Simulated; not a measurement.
Solid ammonia, treated with PBE-D4 (plane waves, PAW).

Input file:

Input:
```yaml
crystal:
  lattice:
    - [4.9555147962, 0.0, 0.0]
    - [0.0, 4.9555147962, 0.0]
    - [0.0, 0.0, 4.9555147962]
  atoms:
    - { symbol: H, position: [0.7268735178, 0.6000511511, 0.135844207] }
    - { symbol: H, position: [0.2268735178, 0.8999488489, 0.864155793] }
    - { symbol: H, position: [0.635844207, 0.7731264822, 0.3999488489] }
    - { symbol: H, position: [0.1000511511, 0.364155793, 0.2731264822] }
    - { symbol: H, position: [0.135844207, 0.7268735178, 0.6000511511] }
    - { symbol: H, position: [0.864155793, 0.2268735178, 0.8999488489] }
    - { symbol: H, position: [0.364155793, 0.2731264822, 0.1000511511] }
    - { symbol: H, position: [0.3999488489, 0.635844207, 0.7731264822] }
    - { symbol: H, position: [0.6000511511, 0.135844207, 0.7268735178] }
    - { symbol: H, position: [0.8999488489, 0.864155793, 0.2268735178] }
    - { symbol: H, position: [0.2731264822, 0.1000511511, 0.364155793] }
    - { symbol: H, position: [0.7731264822, 0.3999488489, 0.635844207] }
    - { symbol: N, position: [0.7978353414, 0.7021646586, 0.2978353414] }
    - { symbol: N, position: [0.2978353414, 0.7978353414, 0.7021646586] }
    - { symbol: N, position: [0.2021646586, 0.2021646586, 0.2021646586] }
    - { symbol: N, position: [0.7021646586, 0.2978353414, 0.7978353414] }
basis:
  ecutwfc: 520
  ecutrho_ratio: 4
  xc_grid: 2
kpoints:
  mp_grid: { grid: [8, 8, 8] }
hamiltonian:
  xc: pbe
  dispersion: d4
  pseudopotentials: { kind: paw }
scf:
  occupations: { method: fermi_dirac, width: 0.01 }
output:
  forces: true
  stress: true
  eigenvalues: true
relax:
  f_tol: 0.004
  escape_saddle: false
  max_steps: 80
```

The run printed, among other lines:

```
WARN output.stress: scf.convergence.dr2_threshold = 1.6e-8 eV (the default of a walk held to its f_tol) is looser than the 1.6e-9 eV advised for a printed …
Relaxation: its limit of steps is 80 (relax.max_steps)
Crystal: 16 atoms, lattice volume = 121.693 Å³
Basis set: ecut = 520 eV, 3239 PW (Γ), exchange–correlation on 80×80×80 points (8 copies of the dense FFT grid, shifted against one another)
Bands: 32, of which v1, the nominal top of the filled ones, is band 16 counted from 1 (15 counted from 0)
Symmetry: 12 space group operations
Space group: P213 (ITA 198), of the structure as read, at distance tolerance 5.0e-5 Å
k-points: 45 of 512 (time reversal used)
Functional: x = pbe(κ = 0.804, μ = 0.2195149727645171), c = pbe(β = 0.06672455060314922)
SCF iter   1: F=—  HF=-1732.310033 eV  |F-HF|=—  |Δ(HF+E_count)|=         —  Δρ=2.74e-3  dr2=3.33e-3
SCF iter   2: F=—  HF=-1732.308782 eV  |F-HF|=—  |Δ(HF+E_count)|=   1.25e-3  Δρ=1.34e-3  dr2=5.11e-4
  ...
SCF 1 converged in 6 iterations: F = -1732.307859 eV  dr2 = 2.16e-9
Crystal: 16 atoms, lattice volume = 121.693 Å³
Initial density: handed on by an earlier stage of this run
  ...
relax step   8: F+E_penalty+E_count = -1732.35701272 eV  Δ(F+E_penalty+E_count) = -6.051e-5 eV  max|allowed force component| = 7.663e-4 eV/Å  Δτ_max = 0.0040 Å  (6 SCF iters, accepted)
SCF converged after 6 iterations
Free energy (F): -1732.357013 eV
Internal energy: -1732.357013 eV  (E = F + TS)
E sigma→0 (E₀):  -1732.357013 eV
Fermi energy:    1.064122 eV
--- Forces (eV/Å), atoms counted from 1 ---
  atom   1  H      0.00011919     0.00076629     0.00022380
  atom   2  H      0.00011919    -0.00076629    -0.00022380
  atom   3  H      0.00022380    -0.00011919    -0.00076629
  atom   4  H      0.00076629    -0.00022380    -0.00011919
  atom   5  H      0.00022380     0.00011919     0.00076629
  atom   6  H     -0.00022380     0.00011919    -0.00076629
  atom   7  H     -0.00022380    -0.00011919     0.00076629
  atom   8  H     -0.00076629     0.00022380    -0.00011919
  atom   9  H      0.00076629     0.00022380     0.00011919
  atom  10  H     -0.00076629    -0.00022380     0.00011919
  atom  11  H     -0.00011919     0.00076629    -0.00022380
  atom  12  H     -0.00011919    -0.00076629     0.00022380
  atom  13  N      0.00001083    -0.00001083     0.00001083
  atom  14  N      0.00001083     0.00001083    -0.00001083
  atom  15  N     -0.00001083    -0.00001083    -0.00001083
  atom  16  N     -0.00001083     0.00001083     0.00001083
--- Stress (GPa, compression-positive) ---
        0.367607      -0.000000       0.000000
       -0.000000       0.367607      -0.000000
        0.000000      -0.000000       0.367607
  P = ⅓ Tr σ = 0.3676 GPa (3.676 kbar)
```

The cell is one volume of an energy–volume scan, off the minimum.

The result took roughly 4 core-minutes.
